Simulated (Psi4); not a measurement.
# CH5BO (BH2(OMe)) at DSD-PBEP86/aug-cc-pVDZ (density fitting for correlation)

What is the vertical singlet–triplet gap of CH5BO (BH2(OMe)) at DSD-PBEP86/aug-cc-pVDZ (density fitting for correlation)? Input form: a Python script.

The results are computed with Psi4 1.11.

1 further run of the same task is left out (set aside as unsound or not needed).

## 1. The structure to begin with

CH5BO: 8 atoms, total charge 0, spin state singlet. SMILES: `[H]B([H])OC`. The shape is that of a GFN2-xTB optimisation.

Bond lengths: B1–O4 1.321 Å, O4–C5 1.404 Å, B1–H2 1.183 Å, B1–H3 1.172 Å, C5–H6 1.092 Å, C5–H7 1.093 Å, C5–H8 1.094 Å. Angles: B1–O4–C5 124.9°, H2–B1–O4 122.5°, H3–B1–O4 115.3°, O4–C5–H6 108.6°, O4–C5–H7 108.8°, O4–C5–H8 111.9°, H2–B1–H3 122.2°, H6–C5–H7 108.8°, H6–C5–H8 109.5°, H7–C5–H8 109.3°.

## 2. The energy at DSD-PBEP86/aug-cc-pVDZ (density fitting for correlation)

job.py

```python
import psi4

psi4.set_memory(1600000000)
psi4.set_num_threads(1)
psi4.set_output_file('run.log', False)

molecule = psi4.geometry("""
B      0.435610     1.006270     0.790700
H      1.569280     0.771350     0.549830
H      0.117450     1.877720     1.507100
O     -0.559180     0.310420     0.270760
C     -0.408730    -0.775400    -0.606980
H     -1.004290    -0.584470    -1.502650
H     -0.786680    -1.677140    -0.118600
H      0.636530    -0.928750    -0.890170
symmetry c1
""")

options = {'basis': 'aug-cc-pVDZ', 'puream': True, 'e_convergence': 1e-09, 'd_convergence': 1e-08, 'scf_type': 'pk', 'dft_radial_points': 99, 'dft_spherical_points': 590, 'num_frozen_docc': 3}
psi4.set_options(options)

E, wfn = psi4.energy("dsd-pbep86", return_wfn=True)
print(f'dsd-pbep86 energy: {E:.10f} Eh')
```

Run with:

```console
$ python job.py
```

run.log:

```text
[...]
  Running in c1 symmetry.
[...]
  Nuclear repulsion =   70.900486154838845
[...]
  Multiplicity = 1
[...]
  Nalpha       = 12
  Nbeta        = 12
[...]
    Number of basis functions: 114
[...]
   @RKS iter   1:  -140.59876459237552   -7.26004e-01   3.88415e-03 ADIIS/DIIS
[...]
   @RKS iter  10:  -140.69346489728332   -4.01315e-11   8.61518e-09 DIIS
[...]
    Orbital Energies [Eh]
    ---------------------
    Doubly Occupied:
       1A    -20.091701     2A    -10.921211     3A     -7.313088
       4A     -1.283997     5A     -0.877647     6A     -0.676149
       7A     -0.597832     8A     -0.586532     9A     -0.543774
      10A     -0.468864    11A     -0.432016    12A     -0.401483
[...]
  @RKS Final Energy:  -140.69346489728332
   => Energetics <=
    Nuclear Repulsion Energy =             70.9004861548388448
    One-Electron Energy =                -330.7280821834378912
    Two-Electron Energy =                 124.8276501795501048
    DFT Exchange-Correlation Energy =      -5.6935190482343891
    Empirical Dispersion Energy =           0.0000000000000000
    VV10 Nonlocal Energy =                  0.0000000000000000
    Total Energy =                       -140.6934648972832917
[...]
 Multipole Moments:
 ------------------------------------------------------------------------------------
     Multipole            Electronic (a.u.)      Nuclear  (a.u.)        Total (a.u.)
 ------------------------------------------------------------------------------------
 L = 1.  Multiply by 2.5417464519 to convert [e a0] to [Debye]
 Dipole X            :         -0.6828054            0.8038030            0.1209976
 Dipole Y            :          1.4939070           -1.9912744           -0.4973673
 Dipole Z            :          1.2264558           -1.6281942           -0.4017384
 Magnitude           :                                                    0.6506984
[...]
```

Standard output:

```text
dsd-pbep86 energy: -140.9254879645 Eh
```

Run time: 42 s. Hardware: 1 thread of Intel Xeon at 2.70GHz, shared host; peak memory 0.69 GiB.

## 3. The triplet

ch5bo.xyz

```xyz
8
CH5BO
B      0.435610     1.006270     0.790700
H      1.569280     0.771350     0.549830
H      0.117450     1.877720     1.507100
O     -0.559180     0.310420     0.270760
C     -0.408730    -0.775400    -0.606980
H     -1.004290    -0.584470    -1.502650
H     -0.786680    -1.677140    -0.118600
H      0.636530    -0.928750    -0.890170
```

calc.py

```python
import psi4

psi4.set_memory(1600000000)
psi4.set_num_threads(1)
psi4.set_output_file('ch5bo.out', False)

with open('ch5bo.xyz') as f:
    atoms = ''.join(f.readlines()[2:])
geom = psi4.geometry('0 3\n' + atoms + 'symmetry c1')

psi4.set_options({
    'basis': 'aug-cc-pVDZ',
    'reference': 'uks',
    'puream': True,
    'e_convergence': 1e-09,
    'd_convergence': 1e-08,
    'scf_type': 'pk',
    'dft_radial_points': 99,
    'dft_spherical_points': 590,
    'num_frozen_docc': 3,
    'maxiter': 200,
})

result, w = psi4.energy('dsd-pbep86', return_wfn=True)
print('E =', round(result, 9))
```

Run with:

```console
$ python calc.py
```

ch5bo.out:

```text
[...]
  Running in c1 symmetry.
[...]
  Nuclear repulsion =   70.900486154838845
[...]
  Multiplicity = 3
[...]
  Nalpha       = 13
  Nbeta        = 11
[...]
    Number of basis functions: 114
[...]
   @UKS iter   1:  -140.36196192554868   -4.89201e-01   3.85663e-03 ADIIS/DIIS
[...]
   @UKS iter  17:  -140.46605509677684   -1.32445e-11   8.91932e-09 DIIS
[...]
   @S^2 Observed:                2.013627650E+00
[...]
    Orbital Energies [Eh]
    ---------------------
    Alpha Occupied:
       1A    -20.122744     2A    -10.941427     3A     -7.307763
       4A     -1.319324     5A     -0.897103     6A     -0.722391
       7A     -0.638470     8A     -0.617772     9A     -0.607304
      10A     -0.510919    11A     -0.475356    12A     -0.468223
      13A     -0.174235
    Alpha Virtual:
      14A      0.019840    15A      0.037249    16A      0.040845
      17A      0.046096    18A      0.060465    19A      0.067251
      20A      0.073984    21A      0.091529    22A      0.112933
      23A      0.119261    24A      0.132868    25A      0.137566
[...]
  @UKS Final Energy:  -140.46605509677684
   => Energetics <=
    Nuclear Repulsion Energy =             70.9004861548388448
    One-Electron Energy =                -330.1376476491499261
    Two-Electron Energy =                 124.4402550144546922
    DFT Exchange-Correlation Energy =      -5.6691486169204639
    Empirical Dispersion Energy =           0.0000000000000000
    VV10 Nonlocal Energy =                  0.0000000000000000
    Total Energy =                       -140.4660550967768415
[...]
 Multipole Moments:
 ------------------------------------------------------------------------------------
     Multipole            Electronic (a.u.)      Nuclear  (a.u.)        Total (a.u.)
 ------------------------------------------------------------------------------------
 L = 1.  Multiply by 2.5417464519 to convert [e a0] to [Debye]
 Dipole X            :         -0.8459840            0.8038030           -0.0421810
 Dipole Y            :          1.3550444           -1.9912744           -0.6362300
 Dipole Z            :          1.1087444           -1.6281942           -0.5194498
 Magnitude           :                                                    0.8224329
[...]
```

On the terminal:

```text
E = -140.700975077
```

Wall time 93 s (1 thread of Intel Xeon at 2.70GHz, shared host); peak memory 0.68 GiB.

## 4. Outcome

Level: DSD-PBEP86/aug-cc-pVDZ (density fitting for correlation), 3 core orbitals frozen.

| quantity | value |
| --- | --- |
| singlet: total energy | -140.92549 Eh |
| singlet: HOMO energy (SCF part's orbitals) | -10.92 eV |
| singlet: LUMO energy (SCF part's orbitals) | 0.67 eV |
| singlet: HOMO–LUMO gap (SCF part's orbitals) | 11.60 eV |
| triplet: total energy | -140.70098 Eh |
| triplet: HOMO energy (SCF part's orbitals) (highest over α and β) | -4.74 eV |
| triplet: LUMO energy (SCF part's orbitals) (lowest over α and β) | -4.25 eV |
| triplet: ⟨S²⟩ | 2.014 |
| vertical energy of the triplet above the singlet | 6.109 eV |

**Reading.** At this shape the triplet lies 6.11 eV (141 kcal/mol) above the singlet.
